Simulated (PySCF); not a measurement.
From one molecule to another.

First species: C8H6OS.
InChI=1S/C8H6OS/c1-3-7(9-5-1)8-4-2-6-10-8/h1-6H

Second species: FHO.
InChI=1S/FHO/c1-2/h2H

Levels: wB97X-D/def2-SVPD for dipole moment, HOMO energy, LUMO energy, HOMO–LUMO gap, static isotropic polarisability and electronic spatial extent ⟨r²⟩ about the centre of nuclear charge; TDDFT wB97X-D/def2-SVPD for lowest singlet excitation; TDA wB97X-D/def2-SVPD for lowest triplet excitation (Tamm–Dancoff); ΔSCF wB97X-D/def2-SVPD for vertical ionisation energy; PBE0-D3(BJ)/def2-SVP for rotational constant A and rotational constant C. Geometries: PBE0-D3(BJ)/def2-SVP. Each structure is a single optimised conformer of the isolated species, non-relativistic unless stated; the electronic structure was computed with PySCF and density fitting.

Dipoles, sizes and rotational constants follow the conformer. The torsions of the flexible species, by atom-mapped SMILES:
- `[cH:1]1[cH:2][o:3][c:4](-[c:5]2[cH:6][cH:7][cH:8][s:9]2)[cH:10]1`: O3–C4–C5–C6 0°

(1) Which of the two has the higher dipole moment, and by how much?

(2) Which of the two has the higher LUMO energy, and by how much?

(3) Which of the two has the higher ⟨r²⟩, and by how much?

(4) Which of the two has the higher HOMO–LUMO gap, and by how much?

(5) Which has the higher T1 energy?

(6) Which has the higher rotational constant C?

(7) Which has the higher HOMO energy?

(8) Which of the two has the higher rotational constant A, and by how much?

Answers

(1) The second: 1.95 D against 0.15 D, a difference of 1.80 D.

(2) The second: 0.68 eV against 0.42 eV, a difference of 0.26 eV.

(3) The first: 1715 bohr² against 58 bohr², a difference of 1657 bohr².

(4) The second: 12.09 eV against 8.01 eV, a difference of 4.08 eV.

(5) The second: 3.92 eV against 2.84 eV, a difference of 1.08 eV.

(6) The second: 26.901 GHz against 0.626 GHz, a difference of 26.275 GHz.

(7) The first: -7.59 eV against -11.41 eV, a difference of 3.82 eV.

(8) The second: 589.119 GHz against 3.419 GHz, a difference of 585.700 GHz.

On the first: The ΔSCF ionisation energy exceeds −ε(HOMO) by 0.04 eV with wB97X-D. The principal polarisabilities are 66.4, 114.2 and 172.9 au; their mean is the isotropic value.

On the second: The polarisability is 1.66 Å³ as a volume (1 au = 0.148185 Å³), or 0.62 au for each of the 18 electrons. In atomic units the dipole is 0.77 e·bohr (1 au = 2.5417 D).

Wall time of the runs with 3 to 16 atoms in the input: PBE0-D3(BJ)/def2-SVP geometry optimisation (2 runs), 1.2 to 90 s each; TDDFT wB97X-D/def2-SVPD (2 runs), 1.8 s to 2.2 min each. They ran on one thread (processor not recorded). This isn't a like-for-like benchmark.
